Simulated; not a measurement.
# Structure relaxation of SrP

These are results of an electronic-structure code, DFT PBE, scalar-relativistic, plane waves, PAW, not measurements. Cutoff 420 eV, Γ-centred k mesh, Gaussian smearing, no spin polarisation in the final step.

SrP was placed on the FeB structure type (Pnma, No. 62), with Sr in place of Fe, P in place of B, at a guessed volume.

```yaml
crystal:
  lattice:
    - [8.35361, 0.00000, 0.00000]
    - [0.00000, 4.47857, 0.00000]
    - [0.00000, 0.00000, 6.16145]
  atoms:
    - { symbol: Sr, position: [0.18000, 0.25000, 0.12500] }
    - { symbol: Sr, position: [0.82000, 0.75000, 0.87500] }
    - { symbol: Sr, position: [0.32000, 0.75000, 0.62500] }
    - { symbol: Sr, position: [0.68000, 0.25000, 0.37500] }
    - { symbol: P, position: [0.03600, 0.25000, 0.61000] }
    - { symbol: P, position: [0.96400, 0.75000, 0.39000] }
    - { symbol: P, position: [0.46400, 0.75000, 0.11000] }
    - { symbol: P, position: [0.53600, 0.25000, 0.89000] }
```

Steps on the 6×8×6 mesh (8 atoms). 8 of 10 steps are shown, and the free energy counts from the last. Trial steps that were taken back and renewals of the plane-wave basis can be among the rows.

| step | ΔF (meV/atom) | V (Å³/atom) | P (GPa) | largest force component (eV/Å) |
| --- | --- | --- | --- | --- |
| 1 | 47.5 | 28.81 | -3.32 | 0.216 |
| 2 | 13.9 | 26.49 | -0.13 | 0.133 |
| 3 | 8.1 | 26.14 | 0.51 | 0.274 |
| 4 | 39.5 | 25.65 | 2.12 | 0.597 |
| 5 | 2.1 | 26.36 | 0.23 | 0.166 |
| 6 | 0.7 | 26.56 | 0.09 | 0.070 |
| 7 | 0.1 | 26.58 | 0.01 | 0.024 |
| 10 | 0.0 | 26.59 | -0.01 | 0.003 |

A final relaxation ran on a 6×8×8 mesh. The relaxed crystal, Pnma (No. 62):

Space group Pnma (No. 62). a = 8.160 Å, b = 4.496 Å, c = 5.798 Å, α = 90.00°, β = 90.00°, γ = 90.00°
| atom | site | symmetry | x | y | z |
| --- | --- | --- | --- | --- | --- |
| Sr | 4c | .m. | 0.1841 | 0.2500 | 0.1168 |
| P | 4c | .m. | 0.0270 | 0.2500 | 0.5982 |

```json
{
  "Volume per atom": "26.59 Å³",
  "Density": "3.70 g/cm³",
  "Energy over the elements": "-0.78 eV/atom",
  "Gap on the 6×8×8 mesh": "0 eV (a metal)"
}
```

Formation energies are uncorrected and refer to the elements' standard structures at the same level.

The final run used a 6×8×8 mesh on its 8-atom cell and 0.10 eV smearing. For metals, differences of a few meV/atom aren't resolved.

Symmetry constrained the relaxation, so the result can be a saddle point.

Cost: 3 runs of about 8.7 core-minutes in all, on Intel Xeon Platinum 8488C (Sapphire Rapids) (shared hosts).